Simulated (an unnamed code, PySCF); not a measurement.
Species: silicon dioxide molecule, SiO2, net charge 0, singlet state. SMILES: O=[Si]=O
Structure (B3LYP-D3(BJ)/def2-TZVP (unnamed code) minimum search):
```xyz
3

O      0.0000     0.0000    -1.5101
Si     0.0000     0.0000     0.0000
O      0.0000     0.0000     1.5101
```
Charge 0, spin multiplicity 1.


Wanted: enthalpy of formation at 298 K (from the atomisation energy, B3LYP-D3(BJ)/def2-TZVP harmonic zero-point and thermal terms from PySCF, and the atoms' enthalpies of formation in the G2/97 table, which holds older values for B and Si; no spin-orbit terms, and no core term in the frozen-core levels), in kcal/mol. Cores are frozen in the correlated levels unless marked. UHF or UKS for open shells. No spin-orbit coupling. Non-relativistic. The coupled-cluster limit lacks core correlation, which all-electron functionals hold. Basis-set limits of correlation are two-point, X^-3; Hartree-Fock from the larger set.

| level | program | enthalpy of formation at 298 K (kcal/mol) |
|---|---|---|
| HF/6-31G | unnamed code | 182.0 |
| HF-D3(BJ)/def2-TZVPD | PySCF + dftd3 | 64.5 |
| revPBE-D4/def2-TZVPD | unnamed code + dftd4 | -68.3 |
| TPSS/def2-TZVPD | PySCF | -63.0 |
| PBE0/def2-QZVPP | unnamed code | -56.8 |
| PW6B95-D4/def2-TZVPD | PySCF + dftd4 | -62.3 |
| HSE06/def2-TZVPD | unnamed code | -56.2 |
| CAM-B3LYP-D4/def2-TZVPD | unnamed code + dftd4 | -62.0 |
| B2GP-PLYP-D3(BJ)/def2-TZVPD | unnamed code + dftd3 | -64.1 |
| B2PLYP/def2-TZVPD | unnamed code | -65.8 |
| MP2/cc-pwCVTZ | unnamed code | -81.7 |
| CCSD/6-31G* | unnamed code | -16.9 |
| CCSD(T)/STO-3G | unnamed code | 53.6 |
| CCSD(T)/6-31G | unnamed code | 55.4 |
| CCSD(T)/CBS(aug-cc-pV(T+d)Z,aug-cc-pV(Q+d)Z) | unnamed code | -68.8 |
